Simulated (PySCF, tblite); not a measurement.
# H2SO4: protonation

Aim: compute the protonation of H2SO4 (`O=S(=O)(O)O`).

Computed with tblite 0.8.0 and PySCF 2.14.0 and routines of our own; the level stands in each step. Atoms count from 0.

## 1. The system as given

7 atoms, charge 0, multiplicity 1; geometry from: start built from the parent or by distance geometry.

## 2. Relaxing the molecule with GFN2-xTB

What the job is given:

```
{"job": {"kind": "relax", "xc": "GFN2-xTB", "basis": "xTB"}, "charge": 0, "multiplicity": 1}
O     -1.273900    -0.865500    -1.157100
S     -0.553700    -0.211100    -0.029300
O     -1.400900     0.074700     1.166600
O      0.040000     1.288900    -0.577000
O      0.819800    -1.106300     0.445300
H      0.761000     1.495200     0.088800
H      1.614500    -0.666000     0.008500
```

Started as:

```
$ OMP_NUM_THREADS=1 python redox_run.py task.json out
```

This one command runs all jobs of the session in turn.

The log of the run:

```text
step      E/eV     max force
  0    -558.08184    3.843
  1    -558.62816    2.317
  2    -558.80623    1.553
  3    -558.90362    1.128
  4    -558.92663    0.453
  5    -558.94103    0.336
  6    -558.96351    0.729
  7    -558.97509    0.453
  8    -558.99545    0.622
  9    -559.01534    0.655
 10    -559.03653    0.645
 11    -559.05748    0.389
 12    -559.07861    0.510
 13    -559.10334    0.655
 14    -559.03833    1.826
 15    -559.13229    0.623
 16    -559.14289    0.408
 17    -559.15658    0.394
 18    -559.16093    0.357
 19    -559.17747    0.373
 20    -559.18954    0.400
 21    -559.20135    0.382
 22    -559.21298    0.422
 23    -559.22839    0.476
 24    -559.19457    1.623
 25    -559.23631    0.186
 26    -559.23841    0.160
 27    -559.24119    0.160
 28    -559.24204    0.107
 29    -559.24328    0.044
 30    -559.24345    0.049
 31    -559.24376    0.055
 32    -559.24391    0.046
 33    -559.24403    0.028
 34    -559.24409    0.027
 35    -559.24418    0.026
 36    -559.24427    0.027
 37    -559.24434    0.021
 38    -559.24436    0.016
 39    -559.24437    0.013
 40    -559.24438    0.011
 41    -559.24441    0.014
 42    -559.24446    0.019
 43    -559.24452    0.025
 44    -559.24458    0.018
 45    -559.24459    0.006
```

Hardware: 1 thread of Arm Neoverse V1, shared host.

Step by step: (not every step is listed) (the energy doesn't fall at every step)

```csv
step,energy from step 0 (eV),largest force (eV/Å)
0,0.0000,3.8431
1,-0.5463,2.3171
2,-0.7244,1.5528
3,-0.8218,1.1285
4,-0.8448,0.4532
5,-0.8592,0.3362
6,-0.8817,0.7293
7,-0.8932,0.4530
8,-0.9136,0.6224
11,-0.9756,0.3893
14,-0.9565,1.8261
17,-1.0747,0.3935
20,-1.1077,0.4002
23,-1.1465,0.4762
26,-1.1566,0.1602
29,-1.1614,0.0444
32,-1.1621,0.0461
35,-1.1623,0.0258
38,-1.1625,0.0161
40,-1.1625,0.0108
41,-1.1626,0.0139
42,-1.1626,0.0189
43,-1.1627,0.0252
44,-1.1627,0.0177
45,-1.1627,0.0059
```

Distances of close pairs at the start and the end, largest changes first:

```csv
bond,before (Å),after (Å),change (Å)
S1–O4,1.707,1.585,-0.122
S1–O3,1.704,1.585,-0.118
S1–O2,1.493,1.416,-0.077
O0–S1,1.490,1.416,-0.074
O4–H6,1.008,0.956,-0.052
O3–H5,1.003,0.956,-0.047
```

The end geometry stands in the next job.

## 3. Harmonic vibrations with GFN2-xTB

What the job is given:

```
{"job": {"kind": "ir", "xc": "GFN2-xTB", "basis": "xTB"}, "charge": 0, "multiplicity": 1}
O     -0.904733    -0.835375    -1.123964
S     -0.401757    -0.129791    -0.004174
O     -1.208295     0.149952     1.125371
O      0.211878     1.241387    -0.510293
O      0.907784    -0.875929     0.486539
H      0.177227     1.847079     0.228249
H      1.224563    -1.387514    -0.255884
```

The log of the run:

```text
mode    cm-1     km/mol
  1     239.3     79.79
  2     251.7    111.18
  3     339.6      0.54
  4     386.3      9.33
  5     409.5     40.73
  6     484.2    196.93
  7     492.4    201.20
  8     742.6    112.53
  9     756.6    234.54
 10     860.9    560.24
 11     888.3    205.05
 12    1150.2    383.52
 13    1345.9    563.54
 14    3629.0    127.43
 15    3641.8      3.25
ZPE 93.418  H(298)-E 110.646  G(298)-E 20.047 kJ/mol  S 303.87 J/(mol K)
```

The strongest bands and the atoms that carry them (share of the mass-weighted mode):

```csv
cm⁻¹,km/mol,atoms
484,196.9,"O0 22 %, O2 22 %, S1 19 %, O4 17 %"
492,201.2,"O0 22 %, O2 22 %, S1 19 %, O3 17 %"
757,234.5,"S1 36 %, O4 16 %, O3 16 %, H6 14 %"
861,560.2,"H5 24 %, H6 23 %, O3 18 %, O4 18 %"
888,205.1,"H6 36 %, H5 36 %, O4 13 %, O3 13 %"
1150,383.5,"O0 37 %, O2 37 %, S1 26 %"
1346,563.5,"S1 46 %, O2 27 %, O0 27 %"
3629,127.4,"H5 55 %, H6 39 %"
```

## 4. Optimising the geometry at PBE0-D3(BJ)/def2-SVP

The job, as its differences from that of step 3:

```diff
@@ -1,2 +1,2 @@
-{"job": {"kind": "ir", "xc": "GFN2-xTB", "basis": "xTB"}, "charge": 0, "multiplicity": 1}
+{"job": {"xc": "PBE0", "basis": "def2-SVP", "d3": "d3bj", "grid": 1, "kind": "geom"}, "charge": 0, "multiplicity": 1}
 O     -0.904733    -0.835375    -1.123964
```

The log of the run:

```text
step   0  E = -699.41059479  max force = 0.031025
step   1  E = -699.41357602  max force = 0.005697
step   2  E = -699.41390686  max force = 0.001624
step   3  E = -699.41395769  max force = 0.000612
step   4  E = -699.41402050  max force = 0.001646
step   5  E = -699.41404425  max force = 0.000954
step   6  E = -699.41405562  max force = 0.000183
optimisation converged
```

Run time: 14 s. Hardware: 1 thread of Arm Neoverse V1, shared host.

Along the way:

```csv
step,energy from step 0 (eV),largest force component (eV/Å)
0,0.0000,1.5954
1,-0.0811,0.2930
2,-0.0901,0.0835
3,-0.0915,0.0315
4,-0.0932,0.0846
5,-0.0939,0.0491
6,-0.0942,0.0094
```

Close pairs (by a distance rule), those that changed most:

```csv
bond,before (Å),after (Å),change (Å)
S1–O3,1.585,1.608,+0.023
S1–O4,1.585,1.608,+0.023
O0–S1,1.416,1.436,+0.020
S1–O2,1.416,1.436,+0.020
O4–H6,0.956,0.970,+0.015
O3–H5,0.956,0.970,+0.015
```

The next job starts from the end point, and lists it.

```csv
at the end point,value
point group (found at 0.08 Å tolerance),C2
"rotational constants (GHz, main isotopes)","4.976, 4.896, 4.727"
dipole moment (D),3.12
```

## 5. Harmonic vibrations (H₂SO₄): PBE0-D3(BJ)/def2-SVP

What the job is given:

```
{"job": {"xc": "PBE0", "basis": "def2-SVP", "d3": "d3bj", "grid": 2, "kind": "hessian"}, "charge": 0, "multiplicity": 1}
O     -1.007413    -0.766755    -1.153306
S     -0.448339    -0.140631     0.012216
O     -1.164288     0.088955     1.235901
O      0.160786     1.259123    -0.493135
O      0.885733    -0.934201     0.431075
H      0.304436     1.826669     0.280632
H      1.274124    -1.325145    -0.367413
```

The log of the run:

```text
coarse grid: 7208 points
cycle   1  E = -699.0112548430  dE =  1.623e+00  |g| = 1.281e+00  |ddm| = 3.227e+00
cycle   2  E = -698.5245337552  dE =  4.867e-01  |g| = 2.078e+00  |ddm| = 2.686e+00
cycle   3  E = -699.3045572573  dE = -7.800e-01  |g| = 2.563e-01  |ddm| = 1.809e+00
cycle   4  E = -699.3156910671  dE = -1.113e-02  |g| = 8.288e-02  |ddm| = 2.495e-01
cycle   5  E = -699.3169155088  dE = -1.224e-03  |g| = 1.514e-02  |ddm| = 6.576e-02
cycle   6  E = -699.3169647882  dE = -4.928e-05  |g| = 1.811e-03  |ddm| = 1.609e-02
cycle   7  E = -699.3169653489  dE = -5.607e-07  |g| = 3.652e-04  |ddm| = 1.435e-03
final grid: 67328 points
cycle   8  E = -699.4139855644  dE = -2.421e-05  |g| = 5.899e-03  |ddm| = 2.205e-02
cycle   9  E = -699.4139838536  dE =  1.711e-06  |g| = 6.723e-03  |ddm| = 8.809e-03
cycle  10  E = -699.4139915751  dE = -7.721e-06  |g| = 1.155e-03  |ddm| = 5.176e-03
cycle  11  E = -699.4139918251  dE = -2.500e-07  |g| = 2.807e-04  |ddm| = 1.167e-03
cycle  12  E = -699.4139918375  dE = -1.243e-08  |g| = 1.124e-04  |ddm| = 2.875e-04
cycle  13  E = -699.4139918400  dE = -2.472e-09  |g| = 1.868e-05  |ddm| = 9.802e-05
cycle  14  E = -699.4139918400  dE = -2.842e-11  |g| = 1.305e-05  |ddm| = 2.383e-05
cycle  15  E = -699.4139918400  dE = -3.615e-11  |g| = 9.389e-07  |ddm| = 1.094e-05
converged SCF energy = -699.4139918400

mode    cm-1
  1     251.3
  2     320.5
  3     366.7
  4     431.6
  5     481.4
  6     531.6
  7     538.4
  8     837.1
  9     895.2
 10    1126.0
 11    1145.8
 12    1234.5
 13    1485.7
 14    3816.1
 15    3821.0
ZPE 103.374  H(298)-E 119.398  G(298)-E 30.740 kJ/mol  S 297.36 J/(mol K)
```

It took 61 s on 1 thread of Arm Neoverse V1, shared host; peak memory 1.3 GiB.

Zero-point energy 103.37 kJ/mol (xTB gave 93.42).

## 6. Single point (H₂SO₄): wB97X-D3(BJ)/def2-TZVP

Geometry: PBE0-D3(BJ)/def2-SVP.

The job, as its differences from that of step 5:

```diff
@@ -1,2 +1,2 @@
-{"job": {"xc": "PBE0", "basis": "def2-SVP", "d3": "d3bj", "grid": 2, "kind": "hessian"}, "charge": 0, "multiplicity": 1}
+{"job": {"kind": "sp", "xc": "wB97X", "basis": "def2-TZVP", "d3": "d3bj", "grid": 2}, "charge": 0, "multiplicity": 1}
 O     -1.007413    -0.766755    -1.153306
```

The log of the run:

```text
coarse grid: 7208 points
cycle   1  E = -700.1791186594  dE =  1.605e+00  |g| = 1.279e+00  |ddm| = 2.560e+00
cycle   2  E = -700.0753373118  dE =  1.038e-01  |g| = 1.591e+00  |ddm| = 1.487e+00
cycle   3  E = -700.4680274375  dE = -3.927e-01  |g| = 1.183e-01  |ddm| = 8.114e-01
cycle   4  E = -700.4697978967  dE = -1.770e-03  |g| = 5.832e-02  |ddm| = 8.131e-02
cycle   5  E = -700.4703576600  dE = -5.598e-04  |g| = 7.887e-03  |ddm| = 3.134e-02
cycle   6  E = -700.4703718338  dE = -1.417e-05  |g| = 1.867e-03  |ddm| = 7.680e-03
cycle   7  E = -700.4703726504  dE = -8.165e-07  |g| = 4.864e-04  |ddm| = 1.822e-03
final grid: 67328 points
cycle   8  E = -700.4847400520  dE = -3.595e-05  |g| = 4.745e-03  |ddm| = 1.499e-02
cycle   9  E = -700.4847406709  dE = -6.189e-07  |g| = 4.087e-03  |ddm| = 3.851e-03
cycle  10  E = -700.4847430381  dE = -2.367e-06  |g| = 6.347e-04  |ddm| = 1.941e-03
cycle  11  E = -700.4847431020  dE = -6.399e-08  |g| = 2.119e-04  |ddm| = 5.140e-04
cycle  12  E = -700.4847431104  dE = -8.378e-09  |g| = 8.264e-05  |ddm| = 1.426e-04
converged SCF energy = -700.4847431104
```

Wall time 5 s (1 thread of Arm Neoverse V1, shared host); peak memory 0.6 GiB.

## 7. Optimising the geometry with GFN2-xTB

This step treats H₃SO₄+, `O=S(O)(O)=[OH+]`.

What the job is given:

```
{"job": {"kind": "relax", "xc": "GFN2-xTB", "basis": "xTB"}, "charge": 1, "multiplicity": 1}
O     -0.991200    -0.772900    -1.158600
S     -0.459100    -0.132000    -0.010800
O     -1.146800     0.081300     1.239100
O      0.158300     1.273700    -0.513700
O      0.882500    -0.938000     0.442400
H      0.293400     1.824900     0.271900
H      1.274500    -1.319300    -0.378400
H     -1.532000    -1.546400    -0.882200
```

The log of the run:

```text
step      E/eV     max force
  0    -559.44079    9.126
  1    -559.93453    5.744
  2    -560.09116    2.641
  3    -560.18024    0.850
  4    -560.20992    0.453
  5    -560.23011    0.627
  6    -560.25077    0.485
  7    -560.26699    0.401
  8    -560.27904    0.371
  9    -560.29019    0.449
 10    -560.30268    0.450
 11    -560.31505    0.333
 12    -560.32541    0.275
 13    -560.33264    0.235
 14    -560.33798    0.218
 15    -560.34297    0.186
 16    -560.34731    0.200
 17    -560.35168    0.254
 18    -560.35646    0.388
 19    -560.36416    0.404
 20    -560.37409    0.325
 21    -560.38295    0.293
 22    -560.38820    0.394
 23    -560.39427    0.315
 24    -560.38657    0.842
 25    -560.39996    0.135
 26    -560.40131    0.084
 27    -560.40268    0.126
 28    -560.40312    0.102
 29    -560.40495    0.072
 30    -560.40569    0.080
 31    -560.40636    0.088
 32    -560.40686    0.080
 33    -560.40720    0.051
 34    -560.40732    0.031
 35    -560.40740    0.028
 36    -560.40748    0.040
 37    -560.40763    0.064
 38    -560.40782    0.066
 39    -560.40800    0.044
 40    -560.40812    0.041
 41    -560.40825    0.045
 42    -560.40840    0.059
 43    -560.40858    0.058
 44    -560.40872    0.039
 45    -560.40877    0.018
 46    -560.40879    0.012
 47    -560.40880    0.010
 48    -560.40882    0.010
 49    -560.40884    0.014
 50    -560.40886    0.013
 51    -560.40887    0.007
```

Hardware: 1 thread of Arm Neoverse V1, shared host.

Step by step: (not every step is listed)

```csv
step,energy from step 0 (eV),largest force (eV/Å)
0,0.0000,9.1263
1,-0.4937,5.7436
2,-0.6504,2.6413
3,-0.7395,0.8502
4,-0.7691,0.4526
5,-0.7893,0.6273
6,-0.8100,0.4853
7,-0.8262,0.4011
8,-0.8383,0.3715
11,-0.8743,0.3327
14,-0.8972,0.2183
17,-0.9109,0.2538
20,-0.9333,0.3251
23,-0.9535,0.3147
26,-0.9605,0.0842
29,-0.9642,0.0723
32,-0.9661,0.0803
35,-0.9666,0.0285
38,-0.9670,0.0659
41,-0.9675,0.0448
44,-0.9679,0.0387
46,-0.9680,0.0117
47,-0.9680,0.0105
48,-0.9680,0.0101
49,-0.9681,0.0137
50,-0.9681,0.0127
51,-0.9681,0.0066
```

Close pairs (by a distance rule), those that changed most:

```csv
bond,before (Å),after (Å),change (Å)
S1–O4,1.629,1.511,-0.118
O0–S1,1.418,1.536,+0.118
S1–O3,1.616,1.530,-0.085
S1–O2,1.442,1.393,-0.049
O4–H6,0.986,0.965,-0.022
O0–H7,0.983,0.964,-0.019
O3–H5,0.969,0.964,-0.005
```

The end geometry stands in the next job.

## 8. Vibrational analysis with GFN2-xTB

What the job is given:

```
{"job": {"kind": "ir", "xc": "GFN2-xTB", "basis": "xTB"}, "charge": 1, "multiplicity": 1}
O     -0.965977    -0.800330    -1.083559
S     -0.289971    -0.218727     0.166975
O     -1.145046    -0.078803     1.257769
O      0.343307     1.078338    -0.341629
O      0.900789    -1.112027     0.426535
H     -0.066775     1.926745    -0.138495
H      1.575931    -1.201255    -0.256553
H     -1.872565    -1.122503    -1.021445
```

The log of the run:

```text
mode    cm-1     km/mol
  1      75.7     35.77
  2     254.9    176.93
  3     299.1    224.39
  4     340.9     19.77
  5     370.7     13.80
  6     395.4     20.82
  7     439.0    144.06
  8     457.4    268.94
  9     781.0      2.64
 10     785.1    125.73
 11     793.6     94.74
 12     863.7    383.74
 13     902.0    560.04
 14     939.2    619.67
 15    1352.3    483.89
 16    3466.1    284.98
 17    3475.6    220.29
 18    3497.1     92.03
ZPE 116.569  H(298)-E 136.085  G(298)-E 39.277 kJ/mol  S 324.69 J/(mol K)
```

Hardware: 1 thread of Arm Neoverse V1, shared host.

The strongest bands and the atoms that carry them (share of the mass-weighted mode):

```csv
cm⁻¹,km/mol,atoms
299,224.4,"H6 66 %, H5 23 %"
457,268.9,"O2 22 %, S1 22 %, O4 21 %, O3 16 %"
864,383.7,"H7 25 %, O0 25 %, H5 25 %"
902,560.0,"S1 41 %, O3 33 %, O0 21 %"
939,619.7,"O4 47 %, S1 41 %"
1352,483.9,"O2 58 %, S1 40 %"
3466,285.0,H6 83 %
3476,220.3,"H5 48 %, H7 46 %"
```

## 9. Relaxing the molecule at PBE0-D3(BJ)/def2-SVP

This step treats H₃SO₄+, `O=S(O)(O)=[OH+]`.

The job, as its differences from that of step 8:

```diff
@@ -1,2 +1,2 @@
-{"job": {"kind": "ir", "xc": "GFN2-xTB", "basis": "xTB"}, "charge": 1, "multiplicity": 1}
+{"job": {"xc": "PBE0", "basis": "def2-SVP", "d3": "d3bj", "grid": 1, "kind": "geom"}, "charge": 1, "multiplicity": 1}
 O     -0.965977    -0.800330    -1.083559
```

The log of the run:

```text
step   0  E = -699.69588815  max force = 0.035761
step   1  E = -699.70038203  max force = 0.010287
step   2  E = -699.70103579  max force = 0.003184
step   3  E = -699.70175429  max force = 0.007814
step   4  E = -699.70190464  max force = 0.003204
step   5  E = -699.70195866  max force = 0.001480
step   6  E = -699.70197564  max force = 0.001529
step   7  E = -699.70198664  max force = 0.000522
step   8  E = -699.70198747  max force = 0.000089
optimisation converged
```

It took 21 s on 1 thread of Arm Neoverse V1, shared host.

Along the way:

```csv
step,energy from step 0 (eV),largest force component (eV/Å)
0,0.0000,1.8389
1,-0.1223,0.5290
2,-0.1401,0.1637
3,-0.1596,0.4018
4,-0.1637,0.1648
5,-0.1652,0.0761
6,-0.1656,0.0786
7,-0.1659,0.0268
8,-0.1660,0.0046
```

Close pairs (by a distance rule), those that changed most:

```csv
bond,before (Å),after (Å),change (Å)
S1–O4,1.511,1.541,+0.030
O0–S1,1.536,1.561,+0.025
S1–O2,1.393,1.415,+0.022
S1–O3,1.530,1.549,+0.018
O3–H5,0.964,0.981,+0.017
O0–H7,0.964,0.981,+0.017
O4–H6,0.965,0.980,+0.016
```

The end geometry stands in the next job.

```csv
at the end point,value
point group (found at 0.08 Å tolerance),C1
"rotational constants (GHz, main isotopes)","4.860, 4.791, 4.563"
```

## 10. Harmonic vibrations (H₃SO₄+, O=S(O)(O)=[OH+]): PBE0-D3(BJ)/def2-SVP

What the job is given:

```
{"job": {"xc": "PBE0", "basis": "def2-SVP", "d3": "d3bj", "grid": 2, "kind": "hessian"}, "charge": 1, "multiplicity": 1}
O     -1.106541    -0.711804    -0.977810
S     -0.275477    -0.150989     0.219079
O     -1.005870     0.059496     1.412334
O      0.427839     1.054961    -0.451697
O      0.916411    -1.104070     0.436211
H     -0.145975     1.836636    -0.601245
H      1.516479    -1.224873    -0.329583
H     -1.853950    -1.280798    -0.694679
```

The log of the run:

```text
coarse grid: 7832 points
cycle   1  E = -699.3252394863  dE =  2.044e+00  |g| = 1.206e+00  |ddm| = 3.281e+00
cycle   2  E = -698.8166775097  dE =  5.086e-01  |g| = 2.055e+00  |ddm| = 2.642e+00
cycle   3  E = -699.5820801681  dE = -7.654e-01  |g| = 3.529e-01  |ddm| = 1.800e+00
cycle   4  E = -699.6044516273  dE = -2.237e-02  |g| = 9.495e-02  |ddm| = 3.331e-01
cycle   5  E = -699.6061215156  dE = -1.670e-03  |g| = 9.741e-03  |ddm| = 7.059e-02
cycle   6  E = -699.6061375760  dE = -1.606e-05  |g| = 4.217e-03  |ddm| = 1.129e-02
cycle   7  E = -699.6061405980  dE = -3.022e-06  |g| = 1.302e-03  |ddm| = 3.645e-03
final grid: 72696 points
cycle   8  E = -699.7019047109  dE = -2.770e-05  |g| = 5.858e-03  |ddm| = 2.159e-02
cycle   9  E = -699.7019019937  dE =  2.717e-06  |g| = 7.055e-03  |ddm| = 9.062e-03
cycle  10  E = -699.7019105695  dE = -8.576e-06  |g| = 1.410e-03  |ddm| = 5.620e-03
cycle  11  E = -699.7019109383  dE = -3.689e-07  |g| = 3.154e-04  |ddm| = 1.308e-03
cycle  12  E = -699.7019109540  dE = -1.570e-08  |g| = 1.266e-04  |ddm| = 3.190e-04
cycle  13  E = -699.7019109571  dE = -3.100e-09  |g| = 2.486e-05  |ddm| = 1.103e-04
cycle  14  E = -699.7019109572  dE = -9.504e-11  |g| = 9.826e-06  |ddm| = 2.508e-05
converged SCF energy = -699.7019109572

mode    cm-1
  1     232.3
  2     303.3
  3     311.2
  4     395.1
  5     436.1
  6     476.7
  7     488.0
  8     507.7
  9     871.6
 10     968.7
 11     992.9
 12    1055.6
 13    1120.5
 14    1124.5
 15    1470.4
 16    3680.0
 17    3684.7
 18    3699.2
ZPE 130.504  H(298)-E 147.872  G(298)-E 55.193 kJ/mol  S 310.85 J/(mol K)
```

It took 65 s on 1 thread of Arm Neoverse V1, shared host; peak memory 1.3 GiB.

Zero-point energy 130.50 kJ/mol (xTB gave 116.57).

## 11. Single point (H3SO4+, O=S(O)(O)=[OH+]): wB97X-D3(BJ)/def2-TZVP

Geometry: PBE0-D3(BJ)/def2-SVP.

The job, as its differences from that of step 10:

```diff
@@ -1,2 +1,2 @@
-{"job": {"xc": "PBE0", "basis": "def2-SVP", "d3": "d3bj", "grid": 2, "kind": "hessian"}, "charge": 1, "multiplicity": 1}
+{"job": {"kind": "sp", "xc": "wB97X", "basis": "def2-TZVP", "d3": "d3bj", "grid": 2}, "charge": 1, "multiplicity": 1}
 O     -1.106541    -0.711804    -0.977810
```

The log of the run:

```text
coarse grid: 7832 points
cycle   1  E = -700.4780765667  dE =  2.082e+00  |g| = 1.218e+00  |ddm| = 2.572e+00
cycle   2  E = -700.3934981395  dE =  8.458e-02  |g| = 1.512e+00  |ddm| = 1.480e+00
cycle   3  E = -700.7523733045  dE = -3.589e-01  |g| = 1.532e-01  |ddm| = 7.977e-01
cycle   4  E = -700.7553825568  dE = -3.009e-03  |g| = 7.629e-02  |ddm| = 1.077e-01
cycle   5  E = -700.7563466998  dE = -9.641e-04  |g| = 8.326e-03  |ddm| = 4.066e-02
cycle   6  E = -700.7563619259  dE = -1.523e-05  |g| = 1.745e-03  |ddm| = 8.066e-03
cycle   7  E = -700.7563627450  dE = -8.191e-07  |g| = 9.653e-04  |ddm| = 2.142e-03
final grid: 72696 points
cycle   8  E = -700.7690407014  dE = -4.302e-05  |g| = 4.814e-03  |ddm| = 1.575e-02
cycle   9  E = -700.7690414401  dE = -7.388e-07  |g| = 4.029e-03  |ddm| = 3.663e-03
cycle  10  E = -700.7690437313  dE = -2.291e-06  |g| = 7.549e-04  |ddm| = 1.945e-03
cycle  11  E = -700.7690438186  dE = -8.733e-08  |g| = 2.498e-04  |ddm| = 5.519e-04
cycle  12  E = -700.7690438293  dE = -1.075e-08  |g| = 9.524e-05  |ddm| = 1.536e-04
cycle  13  E = -700.7690438310  dE = -1.674e-09  |g| = 1.767e-05  |ddm| = 5.722e-05
converged SCF energy = -700.7690438310
```

Run time: 5.9 s. Hardware: 1 thread of Arm Neoverse V1, shared host; peak memory 0.62 GiB.

## 12. Single point (H₂SO₄): wB97X-D3(BJ)/def2-TZVP in chloroform

Geometry: PBE0-D3(BJ)/def2-SVP.

What the job is given:

```
{"job": {"kind": "sp", "xc": "wB97X", "basis": "def2-TZVP", "d3": "d3bj", "grid": 2, "solvent": "chloroform"}, "charge": 0, "multiplicity": 1}
O     -1.007413    -0.766755    -1.153306
S     -0.448339    -0.140631     0.012216
O     -1.164288     0.088955     1.235901
O      0.160786     1.259123    -0.493135
O      0.885733    -0.934201     0.431075
H      0.304436     1.826669     0.280632
H      1.274124    -1.325145    -0.367413
```

The log of the run:

```text
final grid: 67328 points
cycle   1  E = -700.4979550791  dE = -9.996e-04  |g| = 2.460e-02  |ddm| = 9.894e-02
cycle   2  E = -700.4979830407  dE = -2.796e-05  |g| = 2.612e-02  |ddm| = 2.896e-02
cycle   3  E = -700.4980907735  dE = -1.077e-04  |g| = 3.359e-03  |ddm| = 1.380e-02
cycle   4  E = -700.4980942541  dE = -3.481e-06  |g| = 9.994e-04  |ddm| = 4.828e-03
cycle   5  E = -700.4980945744  dE = -3.203e-07  |g| = 4.836e-04  |ddm| = 1.853e-03
cycle   6  E = -700.4980946158  dE = -4.135e-08  |g| = 7.791e-05  |ddm| = 3.355e-04
cycle   7  E = -700.4980946177  dE = -1.949e-09  |g| = 2.600e-05  |ddm| = 1.118e-04
converged SCF energy = -700.4980946177
```

It took 4.6 s on 1 thread of Arm Neoverse V1, shared host; peak memory 0.64 GiB.

## 13. Single point (H3SO4+, O=S(O)(O)=[OH+]): wB97X-D3(BJ)/def2-TZVP in chloroform

Geometry: PBE0-D3(BJ)/def2-SVP.

What the job is given:

```
{"job": {"kind": "sp", "xc": "wB97X", "basis": "def2-TZVP", "d3": "d3bj", "grid": 2, "solvent": "chloroform"}, "charge": 1, "multiplicity": 1}
O     -1.106541    -0.711804    -0.977810
S     -0.275477    -0.150989     0.219079
O     -1.005870     0.059496     1.412334
O      0.427839     1.054961    -0.451697
O      0.916411    -1.104070     0.436211
H     -0.145975     1.836636    -0.601245
H      1.516479    -1.224873    -0.329583
H     -1.853950    -1.280798    -0.694679
```

The log of the run:

```text
final grid: 72696 points
cycle   1  E = -700.8613656737  dE = -9.539e-04  |g| = 3.720e-02  |ddm| = 1.129e-01
cycle   2  E = -700.8612995571  dE =  6.612e-05  |g| = 4.460e-02  |ddm| = 4.077e-02
cycle   3  E = -700.8616179824  dE = -3.184e-04  |g| = 3.362e-03  |ddm| = 2.200e-02
cycle   4  E = -700.8616208248  dE = -2.842e-06  |g| = 1.645e-03  |ddm| = 4.517e-03
cycle   5  E = -700.8616214032  dE = -5.784e-07  |g| = 5.851e-04  |ddm| = 1.860e-03
cycle   6  E = -700.8616214728  dE = -6.963e-08  |g| = 5.107e-05  |ddm| = 5.532e-04
cycle   7  E = -700.8616214741  dE = -1.315e-09  |g| = 2.421e-05  |ddm| = 1.056e-04
converged SCF energy = -700.8616214741
```

Wall time 5.5 s (1 thread of Arm Neoverse V1, shared host); peak memory 0.67 GiB.

[end of part 1 of 2]
